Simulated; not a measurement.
# C₆H₁₂+ (doublet): energies up the ladder, part 2 of 2

Wanted for C₆H₁₂+ (doublet): energies up the ladder. Charge +1. Spin multiplicity 2.

Gaussian bases. Earlier steps stand in the parts before.

### 6 Single point, PBE-D4/def2-TZVPP

The input, input.yaml:

```yaml
crystal:
  periodic: [false, false, false]
  atoms:
    - { symbol: C, position_ang: [1.19453472, 0.65124624, 1.37819463] }
    - { symbol: C, position_ang: [0.64522287, -0.13749546, 0.26392763] }
    - { symbol: C, position_ang: [1.47649868, -1.22013368, -0.28592667] }
    - { symbol: C, position_ang: [-0.64520891, 0.13749935, -0.2639574] }
    - { symbol: C, position_ang: [-1.29217622, -0.78586281, -1.20962326] }
    - { symbol: C, position_ang: [-1.37863299, 1.35505693, 0.11697163] }
    - { symbol: H, position_ang: [0.43892303, 1.1007026, 2.02049466] }
    - { symbol: H, position_ang: [1.89171544, 0.05635012, 1.9704845] }
    - { symbol: H, position_ang: [1.79122125, 1.47325215, 0.94862772] }
    - { symbol: H, position_ang: [1.28533458, -2.12867233, 0.30927643] }
    - { symbol: H, position_ang: [2.53767498, -0.99980289, -0.15892811] }
    - { symbol: H, position_ang: [1.26133566, -1.46254454, -1.32537602] }
    - { symbol: H, position_ang: [-2.37890265, -0.72804429, -1.12929752] }
    - { symbol: H, position_ang: [-1.04845995, -0.44917174, -2.23114003] }
    - { symbol: H, position_ang: [-0.95986277, -1.81893189, -1.12104603] }
    - { symbol: H, position_ang: [-0.74008004, 2.18126771, 0.4254169] }
    - { symbol: H, position_ang: [-2.02780741, 1.10485708, 0.97267413] }
    - { symbol: H, position_ang: [-2.05027029, 1.67186745, -0.68259321] }
magnetization:
  spin_polarized: true
  initial_magnetization: 1
total_charge: 1
basis:
  gaussian: { orbitals: def2-TZVPP }
hamiltonian:
  xc: pbe
  dispersion: d4
```

Launch:

```sh
$ dft run input.yaml --threads 4 --pin off --max-ram 10240MiB --backend cpu --events-out ev --progress --plain --runs-dir out
```

Standard output:

```text
Warning: RAYON_NUM_THREADS=4 ignored (pool sized by the plan → 4); use --threads N
Engine: dft, x86_64-unknown-linux-gnu
Functional definition: PBE
  parameter kappa = 0.804
  parameter beta = 0.06672455060314922
  exchange = pbe_x(kappa = kappa, mu = beta*pi^2/3)
  correlation = pbe_c(beta = beta)
1788 factors; their error is unknown
mean field evaluation 1: about -6375.3784 eV, gradient 7.7e1 eV
mean field evaluation 2: about -6347.0445 eV, gradient 1.0e2 eV
mean field evaluation 4: about -6402.6085 eV, gradient 1.1e1 eV
mean field evaluation 8: about -6403.1944 eV, gradient 4.2e-2 eV
mean field evaluation 16: about -6403.1419 eV, gradient 4.3e-4 eV
mean field -6403.14185440 eV, -235.3111229439 hartree, gradient 5.1e-5 eV, S^2 0.752574; 0 other end points of the search recorded, 0 dependent functions left out
reference -6403.14189874 eV, -235.3111245734 hartree; 24, 23 occupied and 330, 331 virtual orbitals, 1788 factors
Total energy: -6403.47679664 eV, -235.3234318440 hartree
```

Wall time 11 s (4 threads of AMD EPYC (Zen 3), shared host); peak memory 0.66 GiB.

### 7 Single point, r2SCAN-D4/def2-TZVPP

Edit input.yaml of step 6 so:

```diff
@@ -28,3 +28,3 @@
 hamiltonian:
-  xc: pbe
+  xc: r2scan
   dispersion: d4
```

Launch:

```sh
$ dft run input.yaml --threads 4 --pin off --max-ram 10240MiB --backend cpu --events-out ev --progress --plain --runs-dir out
```

Standard output:

```text
Warning: RAYON_NUM_THREADS=4 ignored (pool sized by the plan → 4); use --threads N
Engine: dft, x86_64-unknown-linux-gnu
Functional definition: r2SCAN
  parameter k0 = 0.174
  parameter k1 = 0.065
  parameter a1 = 4.9479
  exchange = r2scan_x(k0 = k0, k1 = k1, a1 = a1)
  correlation = r2scan_c
1788 factors; their error is unknown
mean field evaluation 1: about -6385.4588 eV, gradient 7.0e1 eV
mean field evaluation 2: about -6375.7064 eV, gradient 7.9e1 eV
mean field evaluation 4: about -6408.2034 eV, gradient 6.4e0 eV
mean field evaluation 8: about -6408.3971 eV, gradient 3.3e-2 eV
mean field evaluation 16: about -6408.3405 eV, gradient 6.3e-4 eV
mean field -6408.34051899 eV, -235.5021703435 hartree, gradient 6.5e-5 eV, S^2 0.755948; 0 other end points of the search recorded, 0 dependent functions left out
reference -6408.34053504 eV, -235.5021709333 hartree; 24, 23 occupied and 330, 331 virtual orbitals, 1788 factors
Total energy: -6408.43000170 eV, -235.5054587725 hartree
```

Run time: 19 s. Hardware: 4 threads of AMD EPYC (Zen 3), shared host; peak memory 0.74 GiB.

### 8 Single point, B3LYP-D4/def2-TZVPP

Edit input.yaml of step 7 so:

```diff
@@ -28,3 +28,3 @@
 hamiltonian:
-  xc: r2scan
+  xc: { name: B3LYP }
   dispersion: d4
```

Launch:

```sh
$ dft run input.yaml --threads 4 --pin off --max-ram 10240MiB --backend cpu --events-out ev --progress --plain --runs-dir out
```

Standard output:

```text
Warning: RAYON_NUM_THREADS=4 ignored (pool sized by the plan → 4); use --threads N
Engine: dft, x86_64-unknown-linux-gnu
Functional definition: B3LYP
  parameter a0 = 0.2
  parameter ax = 0.72
  parameter ac = 0.81
  exchange = (1 - a0 - ax)*slater_x + ax*b88_x + a0*exact_x
  correlation = (1 - ac)*vwn_rpa_c + ac*lyp_c
1788 factors; their error is unknown
mean field evaluation 1: about -6391.4666 eV, gradient 6.8e1 eV
mean field evaluation 2: about -6385.1706 eV, gradient 7.3e1 eV
mean field evaluation 4: about -6412.5570 eV, gradient 5.0e0 eV
mean field evaluation 8: about -6412.6640 eV, gradient 8.0e-2 eV
mean field evaluation 16: about -6412.6315 eV, gradient 7.0e-4 eV
mean field -6412.63154143 eV, -235.6598625096 hartree, gradient 8.6e-5 eV, S^2 0.752654; 0 other end points of the search recorded, 0 dependent functions left out
reference -6412.63182796 eV, -235.6598730397 hartree; 24, 23 occupied and 330, 331 virtual orbitals, 1788 factors
Total energy: -6413.16175479 eV, -235.6793474914 hartree
```

Run time: 21 s. Hardware: 4 threads of AMD EPYC (Zen 3), shared host; peak memory 1.5 GiB.

### 9 Single point, wB97M-V/def2-TZVPP

Edit input.yaml of step 8 so:

```diff
@@ -28,3 +28,2 @@
 hamiltonian:
-  xc: { name: B3LYP }
-  dispersion: d4
+  xc: { name: wB97M-V }
```

Launch:

```sh
$ dft run input.yaml --threads 4 --pin off --max-ram 10240MiB --backend cpu --events-out ev --progress --plain --runs-dir out
```

Standard output, shortened:

```text
Warning: RAYON_NUM_THREADS=4 ignored (pool sized by the plan → 4); use --threads N
[...]
Functional definition: wB97M-V
[...]
  gx(w, u) = 1 - cx + cx01*u + cx10*w
  gss(w, u) = css00 + css04*u^4 + css10*w + css20*w^2 + css43*w^4*u^3
  gos(w, u) = cos00 + cos10*w + (cos20 + cos21*u)*w^2 + (cos60 + cos61*u)*w^6
[...]
      + integral(e_c_pw_mod_opposite_spin*gos(b97_w_opposite, b97_u_opposite)) + vv10(b, c)
1788 factors; their error is unknown
486 factors; integrals over basis functions are off by at most 6.9e-6 eV
[...]
mean field -6408.47327575 eV, -235.5070490647 hartree, gradient 5.4e-5 eV, S^2 0.752011; 0 other end points of the search recorded, 0 dependent functions left out
reference -6408.47333056 eV, -235.5070510789 hartree; 24, 23 occupied and 330, 331 virtual orbitals, 1788 factors
Total energy: -6408.47333056 eV, -235.5070510789 hartree
```

Run time: 44 s. Hardware: 4 threads of AMD EPYC (Zen 3), shared host; peak memory 2.1 GiB.

### 10 Single point, B2PLYP/def2-TZVPP

Edit input.yaml of step 9 so:

```diff
@@ -28,2 +28,2 @@
 hamiltonian:
-  xc: { name: wB97M-V }
+  xc: { name: B2PLYP }
```

Launch:

```sh
$ dft run input.yaml --threads 4 --pin off --max-ram 10240MiB --backend cpu --events-out ev --progress --plain --runs-dir out
```

Standard output, shortened:

```text
Warning: RAYON_NUM_THREADS=4 ignored (pool sized by the plan → 4); use --threads N
[...]
Functional definition: B2PLYP
[...]
2043 factors; integrals over basis functions are off by at most 1.2e-3 eV
[...]
mean field -6397.14130444 eV, -235.0906068002 hartree, gradient 9.6e-6 eV, S^2 0.754470; 0 other end points of the search recorded, 0 dependent functions left out
6 core orbitals not correlated: weight in the atoms' cores, before any rotation towards them, 1.000 or more for the frozen orbitals, at most 0.000 for the correlated occupied ones
reference -6397.14148491 eV, -235.0906134323 hartree; 18, 17 occupied and 330, 331 virtual orbitals, 2043 factors
second order -32.44304443 eV of doubles, -0.00000000 eV of singles
Total energy: -6405.90110691 eV, -235.4125236033 hartree
```

It took 31 s on 4 threads of AMD EPYC (Zen 3), shared host; peak memory 1.6 GiB.

### 11 Single point, PBE0-D4/def2-TZVPP

Edit input.yaml of step 10 so:

```diff
@@ -28,2 +28,3 @@
 hamiltonian:
-  xc: { name: B2PLYP }
+  xc: pbe0
+  dispersion: d4
```

Launch:

```sh
$ dft run input.yaml --threads 4 --pin off --max-ram 10240MiB --backend cpu --events-out ev --progress --plain --runs-dir out
```

Standard output:

```text
Warning: RAYON_NUM_THREADS=4 ignored (pool sized by the plan → 4); use --threads N
Engine: dft, x86_64-unknown-linux-gnu
Functional definition: PBE0
  parameter a = 0.25
  parameter kappa = 0.804
  parameter beta = 0.06672455060314922
  exchange = (1 - a)*pbe_x(kappa = kappa, mu = beta*pi^2/3) + a*exact_x
  correlation = pbe_c(beta = beta)
1788 factors; their error is unknown
mean field evaluation 1: about -6386.6802 eV, gradient 6.2e1 eV
mean field evaluation 2: about -6385.1986 eV, gradient 6.1e1 eV
mean field evaluation 4: about -6404.2524 eV, gradient 3.7e0 eV
mean field evaluation 8: about -6404.3031 eV, gradient 8.3e-2 eV
mean field evaluation 16: about -6404.2814 eV, gradient 4.0e-4 eV
mean field -6404.28138749 eV, -235.3530000124 hartree, gradient 1.7e-5 eV, S^2 0.753396; 0 other end points of the search recorded, 0 dependent functions left out
reference -6404.28142041 eV, -235.3530012222 hartree; 24, 23 occupied and 330, 331 virtual orbitals, 1788 factors
Total energy: -6404.56382867 eV, -235.3633795345 hartree
```

It took 22 s on 4 threads of AMD EPYC (Zen 3), shared host; peak memory 1.5 GiB.

### 12 Single point, LDA/def2-TZVPP

Edit input.yaml of step 11 so:

```diff
@@ -28,3 +28,2 @@
 hamiltonian:
-  xc: pbe0
-  dispersion: d4
+  xc: lda
```

Launch:

```sh
$ dft run input.yaml --threads 4 --pin off --max-ram 10240MiB --backend cpu --events-out ev --progress --plain --runs-dir out
```

Standard output:

```text
Warning: RAYON_NUM_THREADS=4 ignored (pool sized by the plan → 4); use --threads N
Engine: dft, x86_64-unknown-linux-gnu
Functional definition: SPW92
  exchange = slater_x
  correlation = pw_c
1788 factors; their error is unknown
mean field evaluation 1: about -6320.6460 eV, gradient 8.1e1 eV
mean field evaluation 2: about -6286.8486 eV, gradient 1.1e2 eV
mean field evaluation 4: about -6350.3638 eV, gradient 1.3e1 eV
mean field evaluation 8: about -6351.1292 eV, gradient 4.1e-2 eV
mean field evaluation 16: about -6351.0798 eV, gradient 3.5e-4 eV
mean field -6351.07980313 eV, -233.3978778486 hartree, gradient 7.2e-5 eV, S^2 0.751216; 0 other end points of the search recorded, 0 dependent functions left out
reference -6351.07984435 eV, -233.3978793634 hartree; 24, 23 occupied and 330, 331 virtual orbitals, 1788 factors
Total energy: -6351.07984435 eV, -233.3978793634 hartree
```

Run time: 6.8 s. Hardware: 4 threads of AMD EPYC (Zen 3), shared host; peak memory 0.64 GiB.

### 13 Single point, PBE0-D4/def2-SVP

Edit input.yaml of step 12 so:

```diff
@@ -26,4 +26,5 @@
 basis:
-  gaussian: { orbitals: def2-TZVPP }
+  gaussian: { orbitals: def2-SVP }
 hamiltonian:
-  xc: lda
+  xc: pbe0
+  dispersion: d4
```

Launch:

```sh
$ dft run input.yaml --threads 4 --pin off --max-ram 10240MiB --backend cpu --events-out ev --progress --plain --runs-dir out
```

Standard output:

```text
Warning: RAYON_NUM_THREADS=4 ignored (pool sized by the plan → 4); use --threads N
Engine: dft, x86_64-unknown-linux-gnu
Functional definition: PBE0
  parameter a = 0.25
  parameter kappa = 0.804
  parameter beta = 0.06672455060314922
  exchange = (1 - a)*pbe_x(kappa = kappa, mu = beta*pi^2/3) + a*exact_x
  correlation = pbe_c(beta = beta)
1644 factors; their error is unknown
mean field evaluation 1: about -6384.0274 eV, gradient 5.2e1 eV
mean field evaluation 2: about -6384.3414 eV, gradient 5.0e1 eV
mean field evaluation 4: about -6397.4036 eV, gradient 2.1e0 eV
mean field evaluation 8: about -6397.4152 eV, gradient 5.8e-2 eV
mean field evaluation 16: about -6397.3880 eV, gradient 9.3e-5 eV
mean field -6397.38802378 eV, -235.0996735685 hartree, gradient 1.8e-5 eV, S^2 0.753002; 0 other end points of the search recorded, 0 dependent functions left out
reference -6397.38805470 eV, -235.0996747049 hartree; 24, 23 occupied and 120, 121 virtual orbitals, 1644 factors
Total energy: -6397.67046296 eV, -235.1100530172 hartree
```

Run time: 6 s. Hardware: 4 threads of AMD EPYC (Zen 3), shared host; peak memory 0.5 GiB.

### 14 Single point, PBE-D4/def2-SVP

Edit input.yaml of step 13 so:

```diff
@@ -28,3 +28,3 @@
 hamiltonian:
-  xc: pbe0
+  xc: pbe
   dispersion: d4
```

Launch:

```sh
$ dft run input.yaml --threads 4 --pin off --max-ram 10240MiB --backend cpu --events-out ev --progress --plain --runs-dir out
```

Standard output:

```text
Warning: RAYON_NUM_THREADS=4 ignored (pool sized by the plan → 4); use --threads N
Engine: dft, x86_64-unknown-linux-gnu
Functional definition: PBE
  parameter kappa = 0.804
  parameter beta = 0.06672455060314922
  exchange = pbe_x(kappa = kappa, mu = beta*pi^2/3)
  correlation = pbe_c(beta = beta)
1644 factors; their error is unknown
mean field evaluation 1: about -6374.3407 eV, gradient 6.5e1 eV
mean field evaluation 2: about -6356.7160 eV, gradient 8.4e1 eV
mean field evaluation 4: about -6395.9533 eV, gradient 6.7e0 eV
mean field evaluation 8: about -6396.1664 eV, gradient 1.0e-1 eV
mean field evaluation 16: about -6396.0926 eV, gradient 2.1e-4 eV
mean field -6396.09262275 eV, -235.0520684586 hartree, gradient 2.6e-5 eV, S^2 0.752325; 0 other end points of the search recorded, 0 dependent functions left out
reference -6396.09266584 eV, -235.0520700422 hartree; 24, 23 occupied and 120, 121 virtual orbitals, 1644 factors
Total energy: -6396.42756373 eV, -235.0643773128 hartree
```

Wall time 4.6 s (4 threads of AMD EPYC (Zen 3), shared host); peak memory 0.24 GiB.

### 15 The levels compared

```tsv
level	C1–C2 (Å)	C2–C3 (Å)	C2–C4 (Å)	rotational constants (MHz)	highest frequency (cm⁻¹)	CPU time
PBE0-D4/def2-TZVP	1.4715	1.4716	1.4211	4407.8, 3120.2, 1923.8	-	7.6 min
PBE0-D4/def2-SVP	1.4756	1.4756	1.4301	4374.4, 3091.4, 1907.6	3201	2.1 min
```

Constants are for the commonest isotopes at the equilibrium geometry; times are CPU times of the relaxations.

### 16 Total energies

```tsv
level	energy (eV)	CPU time
PBE-D4/def2-TZVPP	-6403.4768	39 s
r2SCAN-D4/def2-TZVPP	-6408.4300	68 s
B3LYP-D4/def2-TZVPP	-6413.1618	74 s
wB97M-V/def2-TZVPP	-6408.4733	2.7 min
B2PLYP/def2-TZVPP	-6405.9011	1.9 min
PBE0-D4/def2-TZVPP	-6404.5638	76 s
LDA/def2-TZVPP	-6351.0798	21 s
PBE0-D4/def2-SVP	-6397.6705	21 s
PBE-D4/def2-SVP	-6396.4276	16 s
```

### 17 Outcome

This closing draws on all 2 parts.

| quantity | value |
| --- | --- |
| C1–C2 at PBE0-D4/def2-SVP | 1.476 Å |
| C2–C3 at PBE0-D4/def2-SVP | 1.476 Å |
| C2–C4 at PBE0-D4/def2-SVP | 1.430 Å |
| frequencies at PBE0-D4/def2-SVP | 81 to 3201 cm⁻¹ |
| energy at PBE-D4/def2-SVP | -6396.428 eV |

**Reading.** The C1–C2 distance spreads over 0.004 Å, from PBE0-D4/def2-TZVP (shortest) to PBE0-D4/def2-SVP. No mode is imaginary, so the geometry is a minimum. These totals serve in differences with atoms or fragments at the same level; alone they don't rank the methods.
